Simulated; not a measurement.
Results of PBE-D4 (PAW) for CsCl-type TlCl.

The run printed, among other lines:

```
Crystal: 2 atoms, lattice volume = 65.911 Å³
Basis set: ecut = 520 eV, 1791 PW (Γ), exchange–correlation on 64×64×64 points (8 copies of the dense FFT grid, shifted against one another)
Bands: 14, of which v1, the nominal top of the filled ones, is band 10 counted from 1 (9 counted from 0)
Symmetry: 48 space group operations
Space group: Pm-3m (ITA 221), of the structure as read, at distance tolerance 4.0e-5 Å
k-points: 56 of 1000
Functional: x = pbe(κ = 0.804, μ = 0.2195149727645171), c = pbe(β = 0.06672455060314922)
SCF iter   1: F=—  HF=-12526.323704 eV  |F-HF|=—  |Δ(HF+E_count)|=         —  Δρ=7.06e-4  dr2=6.28e-4
SCF iter   2: F=—  HF=-12526.323216 eV  |F-HF|=—  |Δ(HF+E_count)|=   4.88e-4  Δρ=7.28e-4  dr2=5.59e-4
  ...
SCF iter  11: F=—  HF=-12526.323081 eV  |F-HF|=—  |Δ(HF+E_count)|=   5.90e-6  Δρ=2.65e-7  dr2=4.24e-11
SCF iter  12: F=-12526.323081 eV  HF=-12526.323081 eV  |F-HF|=3.64e-12  |Δ(HF+E_count)|=  8.37e-11  Δρ=1.02e-7  dr2=4.94e-12
SCF 1 converged in 12 iterations: F = -12526.323081 eV  dr2 = 4.94e-12
SCF converged after 12 iterations
Free energy (F): -12526.323081 eV
Internal energy: -12526.323081 eV  (E = F + TS)
E sigma→0 (E₀):  -12526.323081 eV
Fermi energy:    4.475814 eV
--- Stress (GPa, compression-positive) ---
       -3.354947       0.000000       0.000000
        0.000000      -3.354947       0.000000
        0.000000       0.000000      -3.354947
  P = ⅓ Tr σ = -3.3549 GPa (-33.549 kbar)
```

Question: Write an input file that could have produced this run (the log leaves some choices open).

Answer: One answer among several that fit: 
Input:
```yaml
crystal:
  lattice:
    - [4.0394270678, 0.0, 0.0]
    - [0.0, 4.0394270678, 0.0]
    - [0.0, 0.0, 4.0394270678]
  atoms:
    - { symbol: Tl, position: [0.0, 0.0, 0.0] }
    - { symbol: Cl, position: [0.5, 0.5, 0.5] }
basis:
  ecutwfc: 520
  ecutrho_ratio: 4
  xc_grid: 2
kpoints:
  mp_grid: { grid: [10, 10, 10] }
hamiltonian:
  xc: pbe
  dispersion: d4
  pseudopotentials: { kind: paw }
scf:
  occupations: { method: fermi_dirac, width: 0.01 }
  convergence: { dr2_threshold: 0.0000000002 }
output:
  forces: true
  stress: true
  eigenvalues: true
```

The cell is one volume of an energy–volume scan, off the minimum.

Note: the negative pressure (compression-positive) shows that the cell is stretched beyond this level's equilibrium volume, so its size isn't the level's prediction.
